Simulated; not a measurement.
Relative stability

Two isomers of C$_{2}$HOS, doublet, relaxed at PBE0-D4/def2-TZVP (vibrations not checked).

A:

```
5
angstrom
O 1.0789 -1.7577 1.1085
C 0.7110 -0.7651 0.6656
C 0.2367 0.3614 0.1228
S -1.1518 0.1223 -0.8120
H 0.7396 1.3060 0.3028
```

B:

C1  (0.428, 1.314, -0.413)
C2  (0.290, 0.056, -0.235)
S3  (-0.060, -1.279, 0.858)
O4  (0.336, -1.128, -0.849)
H5  (0.400, 2.280, 0.047)
(Å)

Computed with an electronic-structure code (basis: def2-TZVPP); correlated methods freeze the cores; orbitals are unrestricted. B3LYP uses VWN-RPA correlation.

(1) Which structure is lower at CCSD(T), and by how much? (To be estimated.)

T1 diagnostic: at most 0.032. ⟨S²⟩ of the unrestricted Hartree–Fock references: 0.79 to 0.93 (a pure state has 0.75). The unrestricted reference is spin-contaminated, which hurts MP2 most.

Results:

(1) Computed: A, by 329.1 kJ/mol (electronic energy, against the other). By their contacts, A is C₂HOS ([O][C][CH][S]) and B is C₂HOS ([CH][C]1[O][S]1).

All methods give the same order:

```json
{"method": "PBE-D4", "E(B) − E(A) (kJ/mol)": "324.5"}
{"method": "r2SCAN-D4", "E(B) − E(A) (kJ/mol)": "327.9"}
{"method": "PBE0-D4", "E(B) − E(A) (kJ/mol)": "330.7"}
{"method": "B3LYP-D4", "E(B) − E(A) (kJ/mol)": "338.8"}
{"method": "wB97M-V", "E(B) − E(A) (kJ/mol)": "333.4"}
{"method": "HF", "E(B) − E(A) (kJ/mol)": "352.6"}
{"method": "MP2", "E(B) − E(A) (kJ/mol)": "356.3"}
{"method": "CCSD", "E(B) − E(A) (kJ/mol)": "332.7"}
{"method": "CCSD(T)", "E(B) − E(A) (kJ/mol)": "329.1"}
```

Labels in which every atom is bracketed show which atoms are joined, not bond orders.

Wall-clock times with 5 atoms in the input: B3LYP-D4/def2-TZVPP (2 runs), 3 to 3.4 s each; PBE-D4/def2-TZVPP (2 runs), 3.2 to 3.3 s each; PBE0-D4/def2-TZVPP (2 runs), 3.2 to 4.1 s each; r2SCAN-D4/def2-TZVPP (2 runs), 5.5 to 6 s each; wB97M-V/def2-TZVPP (2 runs), 10 to 11 s each; CCSD(T)/def2-TZVPP (2 runs), 58 to 65 s each. They ran on 2 threads of Arm Neoverse V2 or Intel Xeon Platinum 8259CL. This isn't a like-for-like benchmark. The hosts were shared, so the times are rough. The program was a development build.
